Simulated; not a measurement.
A made-up structure of C₃H₅O (charge +1), closed shell:

| atom | x (Å) | y (Å) | z (Å) |
| --- | --- | --- | --- |
| C1 | 0.1353 | 0.6465 | -0.6489 |
| C2 | -0.3332 | -0.0865 | 0.4810 |
| C3 | 0.6616 | -0.7696 | -0.2620 |
| O4 | -1.0759 | -0.1709 | 1.4803 |
| H5 | 0.7754 | 1.5094 | -0.4709 |
| H6 | 1.1865 | -1.6113 | -0.6356 |
| H7 | 0.3539 | -1.6232 | -0.8643 |
| H8 | 1.6553 | -0.8579 | 0.1750 |
| H9 | -1.6471 | 0.6122 | 1.6194 |

It is relaxed with PBE-D4/def2-SVP and then PBE0-D4/def2-TZVP. Atoms count as bonded within 1.22 times the sum of their covalent radii (H–H: 0.88 Å). The end point is not checked to be a true minimum.

Does its bonding change? (A judgement: the text doesn't fix the answer.)

Computed: Yes. Formed: none; broken: C2–C3, H6–H7.

Where it ends: The first stage lowers the energy by 4.63 eV in 29 steps. It ends as C₃H₅O ([CH3][CH][C][OH]), total charge +1:
C1  (0.330, 0.224, -0.160)
C2  (-0.749, 0.295, 0.514)
C3  (1.137, -1.016, -0.436)
O4  (-1.855, 0.352, 1.038)
H5  (0.674, 1.192, -0.539)
H6  (1.219, -1.129, -1.519)
H7  (0.682, -1.906, -0.008)
H8  (2.138, -0.876, -0.024)
H9  (-1.862, 0.513, 2.008)
(Å)

Labels in which every atom is bracketed show which atoms are joined, not bond orders.

For scale, one of the runs: PBE0-D4/def2-TZVP relaxation, 154 basis functions, launched by `dft run in.yaml --threads 2 --pin off --events-out ev --progress --plain --max-ram 4352MiB`. Hardware: 2 CPU threads of an Arm Neoverse V1, shared host. Wall time about 36 s.
